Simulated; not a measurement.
Job for the program: SC-NEVPT2 on CASSCF(2,2)/cc-pVTZ on C2H3N (SMILES CC#N), a point of a bond scan (R = 3.927 Å).

Input:
```yaml
crystal:
  periodic: [false, false, false]
  atoms:
    - {symbol: C, position_ang: [-1.17369403, 0.01011984, -0.01999254]}
    - {symbol: C, position_ang: [2.75246826, -0.02373238, 0.04688516]}
    - {symbol: N, position_ang: [3.90160689, -0.03364050, 0.06645942]}
    - {symbol: H, position_ang: [-1.54391131, -0.74150014, -0.71755971]}
    - {symbol: H, position_ang: [-1.56810199, -0.20775440, 0.97276452]}
    - {symbol: H, position_ang: [-1.53551495, 0.98932653, -0.33437015]}
basis:
  gaussian:
    orbitals: cc-pVTZ
    pivot_positions_ang: [[-1.17369403, 0.01011984, -0.01999254], [2.75246826, -0.02373238, 0.04688516], [3.90160689, -0.03364050, 0.06645942], [-1.54391131, -0.74150014, -0.71755971], [-1.56810199, -0.20775440, 0.97276452], [-1.53551495, 0.98932653, -0.33437015]]
magnetization: {spin_polarized: false}
correlation: {method: sc_nevpt2, electrons: outside_noble_gas, active_space: {window: {electrons: 2, orbitals: 2}}}
output: {orbitals: {seedname: ./end}}
```

The head of its log:

```
WARN dft: RAYON_NUM_THREADS=1 ignored (pool sized by the plan → 1); use --threads N
Functional definition: HF
integrals: 0.07 GiB planned
889 factors; integrals over basis functions are off by at most 4.1e-4 eV
mean field: 0.23 GiB planned
mean field evaluation 1: about -3578.8229 eV, gradient 3.8e1 eV
mean field evaluation 2: about -3578.8235 eV, gradient 3.8e1 eV
mean field evaluation 4: about -3581.4589 eV, gradient 1.9e1 eV
mean field evaluation 8: about -3583.0038 eV, gradient 1.6e0 eV
mean field evaluation 16: about -3583.0345 eV, gradient 2.2e-6 eV
mean field -3583.03447463 eV, -131.6740882747 hartree, gradient 2.2e-6 eV, S^2 0.000000; 0 other end points of the search recorded, 0 dependent functions left out; unrestricted orbitals would lower it
reference -3583.03447463 eV, -131.6740882747 hartree; 11, 11 occupied and 121, 121 virtual orbitals, 889 factors
```

### Question
Give the final energy of this run.

### Answer
-132.2651 hartree.
